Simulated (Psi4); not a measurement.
# C2H2N2 (SMILES N#CC=N) at BLYP/6-311+G(d,p)

Aim: the vertical singlet–triplet gap of C2H2N2 at BLYP/6-311+G**, from 2 runs. 

The results are computed with Psi4 1.11.

## 1. Starting point

The species is C2H2N2 (6 atoms), typed as a singlet with charge 0. SMILES: `N#CC=N`. The coordinates come from a GFN2-xTB relaxation.

Bond lengths: N1–C2 1.145 Å, C2–C3 1.425 Å, C3–N4 1.256 Å, C3–H5 1.101 Å, N4–H6 1.017 Å. Angles: N1–C2–C3 177.4°, C2–C3–N4 120.5°, C2–C3–H5 112.8°, N4–C3–H5 126.8°, C3–N4–H6 115.9°.

## 2. Energy and forces at BLYP/6-311+G(d,p)

job.py

```python
import psi4

psi4.set_memory('1600 MB')
psi4.set_num_threads(1)
psi4.core.set_output_file('psi4.out', False)

molecule = psi4.geometry("""
N      0.688470    -1.947810     1.152190
C      0.404610    -0.983360     0.605210
C      0.113160     0.238110    -0.068720
N     -1.021350     0.433600    -0.569790
H      0.968350     0.930790    -0.083620
H     -1.153240     1.328670    -1.035260
symmetry c1
no_reorient
no_com
""")

psi4.set_options({
    'basis': '6-311+G**',
    'puream': True,
    'e_convergence': 1e-09,
    'd_convergence': 1e-08,
    'scf_type': 'pk',
    'dft_radial_points': 99,
    'dft_spherical_points': 590,
})

result, w = psi4.gradient('blyp', return_wfn=True)
psi4.oeprop(w, 'MULLIKEN_CHARGES', 'MAYER_INDICES', 'WIBERG_LOWDIN_INDICES')
print('gradient / Eh bohr^-1')
print(result.np.round(6))
print(f'energy = {w.energy():.10f} Eh')
```

Started as:

```console
$ python job.py
```

psi4.out:

```text
gradient() will perform analytic gradient computation.

   => Loading Basis Set <=

    Name: 6-311+G**
    Role: ORBITAL
    Keyword: BASIS

         ---------------------------------------------------------
                                   SCF
                              RKS Reference
                        1 Threads,   1525 MiB Core
         ---------------------------------------------------------

  ==> Geometry <==

    Molecular point group: c1
    Full point group: C1

    Geometry (in Angstrom), charge = 0, multiplicity = 1:

[... 87 lines left out ...]
    Weights Tolerance      =       1.00E-15
[... 51 lines left out ...]
   @RKS iter   2:  -185.75545947854653    7.12553e-01   1.46371e-02 DIIS/ADIIS
[... 3 lines left out ...]
   @RKS iter   6:  -186.87604053035511   -5.26408e-03   3.24129e-04 DIIS/ADIIS
[... 3 lines left out ...]
   @RKS iter  10:  -186.87652583392091   -1.10034e-08   4.07810e-07 DIIS
[... 28 lines left out ...]
    Final Occupation by Irrep:
[... 11 lines left out ...]
    Two-Electron Energy =                 178.9330818494958635
[... 3 lines left out ...]
    Total Energy =                       -186.8765258347527833
[... 109 lines left out ...]
    Weights Tolerance      =       1.00E-15
[... 59 lines left out ...]
  Wiberg Bond Indices using Orthogonal Lowdin Orbitals:

  Irrep: 1 Size: 6 x 6

                 1                   2                   3                   4                   5

    1     0.00000000000000     3.21533058785436     0.20583489785436     0.12597170428039     0.02260219402188
    2     3.21533058785436     0.00000000000000     1.15346482067515     0.19565968635735     0.08870841940684
    3     0.20583489785436     1.15346482067515     0.00000000000000     2.21873187942588     0.85030845634349
    4     0.12597170428039     0.19565968635735     2.21873187942588     0.00000000000000     0.11007441897750
    5     0.02260219402188     0.08870841940684     0.85030845634349     0.11007441897750     0.00000000000000
    6     0.00764827240615     0.02296837289561     0.11606942647622     0.99475040891054     0.01167797100161

                 6

    1     0.00764827240615
    2     0.02296837289561
    3     0.11606942647622
    4     0.99475040891054
    5     0.01167797100161
    6     0.00000000000000

  Atomic Valences:

 #  #
 Irrep: 1
      1:    3.577387656417144
      2:    4.676131887189309
      3:    4.544409480775098
      4:    3.645188097951665
      5:    1.083371459751318
      6:    1.153114451690133
```

On the terminal:

```text
gradient / Eh bohr^-1
[[-0.013071  0.0424   -0.024386]
 [ 0.00987  -0.025894  0.015614]
 [-0.025755 -0.010395 -0.004454]
 [ 0.035289  0.007114  0.009377]
 [-0.000839 -0.004091  0.001567]
 [-0.005492 -0.009134  0.002283]]
energy = -186.8765258348 Eh
```

Wall time 23 s (1 thread of Intel Xeon Platinum 8488C (Sapphire Rapids), shared host); peak memory 0.69 GiB.

## 3. The triplet

input.json

```json
{
  "schema_name": "qcschema_input",
  "schema_version": 1,
  "molecule": {
    "schema_name": "qcschema_molecule",
    "schema_version": 2,
    "symbols": ["N", "C", "C", "N", "H", "H"],
    "geometry": [1.30101975, -3.68082744, 2.17732354, 0.76460209, -1.85828108, 1.14368115, 0.21384141, 0.44996269, -0.12986198, -1.93007178, 0.81938525, -1.07674705, 1.82991629, 1.75893818, -0.1580189, -2.17930776, 2.51082241, -1.95635787],
    "molecular_charge": 0,
    "molecular_multiplicity": 3,
    "fix_symmetry": "c1"
  },
  "driver": "gradient",
  "model": {
    "method": "blyp",
    "basis": "6-311+G**"
  },
  "keywords": {
    "reference": "uks",
    "puream": true,
    "e_convergence": 1e-09,
    "d_convergence": 1e-08,
    "scf_type": "pk",
    "dft_radial_points": 99,
    "dft_spherical_points": 590,
    "maxiter": 200,
    "scf_properties": ["MAYER_INDICES", "MULLIKEN_CHARGES", "WIBERG_LOWDIN_INDICES"]
  }
}
```

Started as:

```console
$ psi4 --qcschema input.json -n 1 --memory 1600MB
```

stdout:

```text
Psi4 1.11 release

gradient() will perform analytic gradient computation.

   => Loading Basis Set <=

    Name: 6-311+G**
    Role: ORBITAL
    Keyword: BASIS

         ---------------------------------------------------------
                                   SCF
                              UKS Reference
                        1 Threads,   1525 MiB Core
         ---------------------------------------------------------

  ==> Geometry <==

    Molecular point group: c1
    Full point group: C1

    Geometry (in Bohr), charge = 0, multiplicity = 3:

[... 137 lines left out ...]
   @UKS iter SAD:  -186.24577621399723   -1.86246e+02   0.00000e+00
[... 4 lines left out ...]
   @UKS iter   5:  -186.71484041298999    1.15543e-02   1.73604e-03 ADIIS/DIIS
[... 4 lines left out ...]
   @UKS iter  10:  -186.73703559262665   -1.58448e-05   2.36180e-05 DIIS
[... 4 lines left out ...]
   @UKS iter  15:  -186.73703880828617   -1.35032e-10   4.64763e-08 DIIS
[... 12 lines left out ...]
   @S^2 Expected:                2.000000000E+00
[... 47 lines left out ...]
  @UKS Final Energy:  -186.73703880831823
[... 7 lines left out ...]
    Empirical Dispersion Energy =           0.0000000000000000
[... 27 lines left out ...]
 Dipole Z            :          0.5635425           -1.5165124           -0.9529699
[... 241 lines left out ...]
    Radial Scheme          =       TREUTLER
    Pruning Scheme         =           NONE
    Nuclear Scheme         =       TREUTLER

    Blocking Scheme        =         OCTREE
    BS radius alpha        =              1
    Pruning alpha          =              1
    Radial Points          =             99
    Spherical Points       =            590
    Total Points           =         338863
    Total Blocks           =           2463
    Max Points             =            256
    Max Functions          =            100
    Weights Tolerance      =       1.00E-15

  -Total Gradient:
     Atom            X                  Y                   Z
    ------   -----------------  -----------------  -----------------
       1       -0.017997352579     0.068745377183    -0.038352181275
       2        0.007995625162    -0.076558440075     0.038458149737
       3       -0.083483185389     0.075070749790    -0.065234266050
       4        0.058615727447    -0.060837675851     0.049601804514
       5        0.005146719626    -0.008189700572     0.005671273479
       6        0.029724348652     0.001769449960     0.009856054182

	total time  =          8 seconds =       0.13 minutes

    Psi4 run time: 0:00:40.81
```

The result, in JSON:

```text
{
 "driver": "gradient",
 "model": {
  "method": "blyp",
  "basis": "6-311+G**"
 },
 "success": true,
 "return_result": [-0.01799735257944196, 0.06874537718342977, -0.038352181275347674, 0.007995625162482367, -0.07655844007472062, 0.03845814973698014, -0.08348318538947355, 0.07507074979004971, -0.06523426605045074, 0.058615727446945765, -0.060837675851158235, 0.04960180451413493, 0.0051467196258574155, -0.008189700571709091, 0.005671273479054934, 0.029724348652023523, 0.001769449959781344, 0.009856054182459467],
 "properties": {
  "calcinfo_nbasis": 100,
  "calcinfo_nmo": 100,
  "calcinfo_nalpha": 15,
  "calcinfo_nbeta": 13,
  "calcinfo_natom": 6,
  "nuclear_repulsion_energy": 90.97775988067356,
  "return_energy": -186.73703880831823,
  "return_gradient": [-0.01799735257944196, 0.06874537718342977, -0.038352181275347674, 0.007995625162482367, -0.07655844007472062, 0.03845814973698014, -0.08348318538947355, 0.07507074979004971, -0.06523426605045074, 0.058615727446945765, -0.060837675851158235, 0.04960180451413493, 0.0051467196258574155, -0.008189700571709091, 0.005671273479054934, 0.029724348652023523, 0.001769449959781344, 0.009856054182459467],
  "scf_one_electron_energy": -431.434403269613,
  "scf_two_electron_energy": 179.03684758526504,
  "scf_xc_energy": -25.317243004643846,
  "scf_dipole_moment": [-0.3192065091865447, 1.802379545986571, -0.9529698958560298],
  "scf_total_energy": -186.73703880831823,
  "scf_total_gradient": [-0.01799735257944196, 0.06874537718342977, -0.038352181275347674, 0.007995625162482367, -0.07655844007472062, 0.03845814973698014, -0.08348318538947355, 0.07507074979004971, -0.06523426605045074, 0.058615727446945765, -0.060837675851158235, 0.04960180451413493, 0.0051467196258574155, -0.008189700571709091, 0.005671273479054934, 0.029724348652023523, 0.001769449959781344, 0.009856054182459467],
  "scf_iterations": 17
 }
}
```

Wall time 43 s (1 thread of Intel Xeon Platinum 8488C (Sapphire Rapids), shared host); peak memory 0.7 GiB.

## 4. Summary of results

At BLYP/6-311+G**:

```
                                        quantity          value
                           singlet: total energy  -186.87653 Eh
                          singlet: dipole moment         4.14 D
                            singlet: HOMO energy       -7.17 eV
                            singlet: LUMO energy       -3.27 eV
                          singlet: HOMO–LUMO gap        3.90 eV
               singlet: largest force on an atom     2.603 eV/Å
                           triplet: total energy  -186.73704 Eh
                          triplet: dipole moment         5.25 D
     triplet: HOMO energy (highest over α and β)       -3.70 eV
                                   triplet: ⟨S²⟩          2.005
               triplet: largest force on an atom     6.677 eV/Å
vertical energy of the triplet above the singlet       3.796 eV
```

What this shows: At this shape the triplet lies 3.80 eV (366 kJ/mol) above the singlet. The largest force (singlet) is 2.60 eV/Å: the shape isn't a stationary point for this species at this level. Mulliken charges (singlet) run from -0.26 on N4 to +0.23 on H6; in a basis this large or diffuse they mean little. Mulliken charges (triplet) run from -0.28 on N1 to +0.26 on H6; in a basis this large or diffuse they mean little.
